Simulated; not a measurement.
C6H12, a cluster cut from cubic diamond, 18 atoms. Hardware: 4 threads of Arm Neoverse V1 on a shared host.

Correlated methods freeze 6 core orbitals.

**Question.** How many basis functions does each of these runs have, and roughly what does it cost? PBE-D4/def2-SVP, charge 0 singlet, energy, from earlier orbitals; HF/6-31G, charge 0 singlet, energy; PBE0-D4/def2-SVP, charge 0 singlet, relaxation, 4 steps; r2SCAN-D4/def2-TZVP, charge 0 singlet, energy, from earlier orbitals; HF/def2-TZVPD, charge 0 singlet, energy, from earlier orbitals; PBE-D4/def2-TZVPD, charge 0 singlet, energy, from earlier orbitals; CCSD(T)/def2-SVP, charge 0 singlet, energy, from earlier orbitals; PBE-D4/def2-TZVP, charge 1 doublet at the geometry of the charge 0 singlet, energy, from earlier orbitals; HF/STO-3G, charge 0 singlet, energy; HF/def2-TZVP, charge 0 singlet, energy, from earlier orbitals; PBE with 15 % exact exchange/def2-SVP, charge 0 singlet, energy, from earlier orbitals; PBE0-D4/def2-TZVP, charge 0 triplet at the geometry of the charge 0 singlet, energy.

**Answer.** Other jobs shared the machine, so times can vary by a factor of up to 3. A dash marks memory too small to be measured apart from the calling script's.

```csv
run,functions,fitting or Cholesky vectors,wall time,peak host memory (GiB)
"HF/STO-3G, charge 0 singlet, energy",42,606,0.2 s,–
"HF/6-31G, charge 0 singlet, energy",78,1146,0.45 s,–
"PBE-D4/def2-SVP, charge 0 singlet, energy, from earlier orbitals",144,1644,1.6 s,–
"PBE with 15 % exact exchange/def2-SVP, charge 0 singlet, energy, from earlier orbitals",144,1644,1.9 s,–
"HF/def2-TZVP, charge 0 singlet, energy, from earlier orbitals",258,1926,2.1 s,0.69
"HF/def2-TZVPD, charge 0 singlet, energy, from earlier orbitals",330,2112,3.5 s,0.98
"PBE-D4/def2-TZVPD, charge 0 singlet, energy, from earlier orbitals",330,1656,4.9 s,–
"r2SCAN-D4/def2-TZVP, charge 0 singlet, energy, from earlier orbitals",258,1608,6 s,–
"PBE0-D4/def2-SVP, charge 0 singlet, relaxation, 4 steps",144,1668,10 s,–
"PBE-D4/def2-TZVP, charge 1 doublet at the geometry of the charge 0 singlet, energy, from earlier orbitals",258,1608,13 s,0.93
"CCSD(T)/def2-SVP, charge 0 singlet, energy, from earlier orbitals",144,1506,27 s,1.3
"PBE0-D4/def2-TZVP, charge 0 triplet at the geometry of the charge 0 singlet, energy",258,1608,28 s,1.3
```
